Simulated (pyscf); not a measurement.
**Concerted two-bond exchange: •O–PH–OH + H₂ -> •O–PH–OH + H₂**

Gas phase, doublet surface, charge 0. Bonds broken: O3–H6, H4–H7. Bonds formed: O1–H7, H4–H6. Single points on ωB97X-D3(BJ)/def2-SVP structures (PySCF, gas phase).

Transition state (Å):

```xyz
7

O     -1.5644    -0.9645     0.1340
P     -0.8141     0.1308     0.9537
O     -0.2488     1.1774    -0.0562
H     -0.7419    -0.1571    -1.7919
H      0.2797    -0.4785     1.6600
H     -0.4663     0.5907    -1.0957
H     -1.2249    -0.6443    -0.9861
```

One imaginary mode, 2213i cm⁻¹; descent along it reached the two sides named.

| bond | change | reactant side (Å) | saddle | product side |
|---|---|---|---|---|
| O3–H6 | breaks | 0.969 | 1.213 | 2.509 |
| H4–H7 | breaks | 0.762 | 1.058 | 2.531 |
| O1–H7 | forms | 2.508 | 1.213 | 0.969 |
| H4–H6 | forms | 2.536 | 1.058 | 0.762 |

Electronic energies relative to the separated reactants (kcal/mol):

```json
[
 {"level": "ωB97X-D3(BJ)/def2-TZVP", "barrier": "37.2", "reaction energy": "0.0", "reverse barrier": "37.2"},
 {"level": "PBE/def2-TZVP", "barrier": "29.7", "reaction energy": "0.0", "reverse barrier": "29.7"},
 {"level": "r²SCAN/def2-TZVP", "barrier": "32.1", "reaction energy": "0.0", "reverse barrier": "32.1"},
 {"level": "B3LYP-D3(BJ)/def2-TZVP", "barrier": "35.1", "reaction energy": "0.0", "reverse barrier": "35.1"},
 {"level": "PBE0-D3(BJ)/def2-TZVP", "barrier": "32.2", "reaction energy": "0.0", "reverse barrier": "32.2"},
 {"level": "M06-2X/def2-TZVP", "barrier": "38.0", "reaction energy": "0.0", "reverse barrier": "38.0"},
 {"level": "ωB97M-D3(BJ)/def2-TZVP", "barrier": "36.7", "reaction energy": "0.0", "reverse barrier": "36.7"},
 {"level": "HF/def2-TZVP", "barrier": "53.5", "reaction energy": "0.0", "reverse barrier": "53.5"}
]
```

With ωB97M-D3(BJ)/def2-TZVP energies and thermal terms (ideal gas, 1 atm, RRHO with modes under 100 cm⁻¹ raised to 100, one conformer, R ln 2 for chiral ones without a mode under 150 cm⁻¹), in kcal/mol:

```
T (K)   ΔH‡   ΔG‡   ΔH   ΔG
-----  ----  ----  ---  ---
298    35.6  45.1  0.0  0.0
600    34.2  55.4  0.0  0.0
900    34.0  66.1  0.0  0.0
1200   34.3  76.8  0.0  0.0
```

The same reactants have a lower exit, to HO–PH–OH + H• (barrier +30.5 kcal/mol at ωB97M-D3(BJ)/def2-TZVP, against +36.7 kcal/mol here). One saddle was located; it need not be the lowest between these sides.
